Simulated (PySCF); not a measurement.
**The C–Cl bond energy of CCl₃⁺**

All numbers come from PBE0/[C def2-TZVP, Cl def2-TZVP], no relativity, density fitting, PySCF.

Each entry is the lowest minimum that a search over a few typed start shapes (and spin states, where more than one is plausible) found, or that minimum re-optimised at the stated level; isomers with ligand–ligand bonds, or fragments after loss of a ligand pair, can lie lower.

Total energies (Eh), which compare only within these settings: Cl atom -459.99741.

| species | 2S+1 | group | E (Eh) | ZPE (kJ/mol) |
| --- | --- | --- | --- | --- |
| CCl₂⁺ | 2 | C2v | -957.75981 | 14.3 |
| CCl₃⁺ | 1 | D3h | -1417.90755 | 23.2 |

What are De and D0 for CCl₃⁺ → CCl₂⁺ + Cl?

De = [(-957.75981) + (-459.99741) − (-1417.90755)] × 2625.5 = 395 kJ/mol. The zero-point energy changes by -8.9 kJ/mol, so D0 = 386 kJ/mol.

Atoms and open shells are unrestricted, without spin–orbit or basis-set superposition corrections.

Of two timed runs behind this (inputs of 3 to 4 atoms), the shorter needed 16 s of wall time and the longer 20 s, on 4 threads of Arm Neoverse V1 (where recorded). Some hosts were shared, so the times are rough.
